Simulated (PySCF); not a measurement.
Gas-phase reaction: 3 t-C₂H₂Cl₂ = 6 Cl + C₆H₆

Computed with PySCF (xtb for GFN2) and rigid-rotor harmonic-oscillator thermochemistry at 1 bar. † marks an energy on the PBE0/def2-TZVP geometry and frequencies; other levels use their own. MP2 and CCSD(T) freeze the core. Open shells (unrestricted): Cl (multiplicity 2, electronic degeneracy 6); the rest are closed-shell singlets. GFN2 has no spin-polarisation term. Spin-orbit splitting is ignored; it lowers the true energy and changes the entropy of Cl. B3LYP is the form with VWN-RPA correlation. MP2 isn't extrapolated to the basis-set limit; its ΔH°(298 K) is 661.7 kJ in def2-SVP and 817.6 kJ in def2-TZVPP. CCSD(T) isn't extrapolated to the basis-set limit. The harmonic model lacks anharmonicity and excited electronic states, which grow with temperature; levels with a mode under 35 cm⁻¹ are left out.

```tsv
level	ΔE electronic, kJ	ΔH°(298 K), kJ	ΔS°(298 K), J/K	ΔG°(1200 K), kJ
B3LYP/def2-TZVP†	743	748	408	253
BLYP/def2-TZVP†	769	774	408	279
CCSD(T)/def2-SVP†	628	632	408	138
GFN2-xTB	866	875	403	391
HF/def2-TZVP†	301	305	408	-189
M06-2X/def2-TZVP†	823	827	408	333
MP2/def2-SVP†	657	662	408	167
r2SCAN/def2-TZVP†	824	828	408	334
LDA/def2-TZVP†	1125	1130	408	635
ωB97M-V/def2-TZVP†	828	832	408	338
ωB97X-V/def2-TZVP†	814	819	408	324
```
ΔH° is lowest at HF/def2-TZVP† and highest at LDA/def2-TZVP†. No reference value is set beside these.
